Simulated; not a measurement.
# Al–C–CH, triplet: reading a ladder of total energies

Geometry: that of the Al–C–CH, singlet, kept fixed. The singlet lies 2.3 eV lower here.

```xyz
4

Al    0.0000    0.0000    2.3506
C     0.0000    0.0000   -0.8329
C     0.0000    0.0000    0.3828
H     0.0000    0.0000   -1.9004
```

Basis cc-pVDZ. Correlated methods freeze the noble-gas cores, which leaves 12 electrons in 44 orbitals. R marks a restricted (for open shells ROHF) determinant, U an unrestricted one.

Full CI isn't at hand for all of this; UCCSDT(Q) serves as the reference, and is uncertain by about the last step of the cluster series.

Runs differ by some tens of microhartree through their thresholds and, for an open shell, their frozen cores, so steps under 0.03 kcal/mol mean nothing.

```tsv
level	total energy (hartree)
UHF	-318.107399
UMP2	-318.377180
UCCSD	-318.396341
UCCSD(T)	-318.410152
UCCSDT	-318.410870
UCCSDT(Q)	-318.412267
```

**Question.** What is the correlation energy at UCCSDT(Q), and what share of it do UMP2 and UCCSDT recover?

**Answer.** E(corr) = -318.412267 − (-318.107399) = -0.304868 hartree = -8.296 eV. UMP2: -0.269781 / -0.304868 = 88.49 %. UCCSDT: -0.303471 / -0.304868 = 99.54 %.

**Question.** By how many kcal/mol does UCCSD(T) miss UCCSDT(Q) (1 hartree = 627.509 kcal/mol), and which steps make up the rest?

**Answer.** -318.410152 − (-318.412267) = 0.002115 hartree = 1.33 kcal/mol. Steps: UCCSDT − UCCSD(T) = -0.45, UCCSDT(Q) − UCCSDT = -0.88 kcal/mol. Differences between like states or geometries often cancel part of this.

Run times: 84 timed runs behind this (inputs of 4 atoms) took 0.45 to 77 s of wall time each (median 3.9 s), on one thread of Arm Neoverse V1. Of these: CCSD(T)/cc-pVDZ (7 runs), 0.78 to 13 s each; CCSDT(Q)/cc-pVDZ (7 runs), 15 to 77 s each. Launch command: `dft run in.yaml --threads 1 --pin off --events-out ev --progress --plain --max-ram 2393MiB`. Each time covers all that its run computed. The hosts were shared with other jobs. The program was a development build.
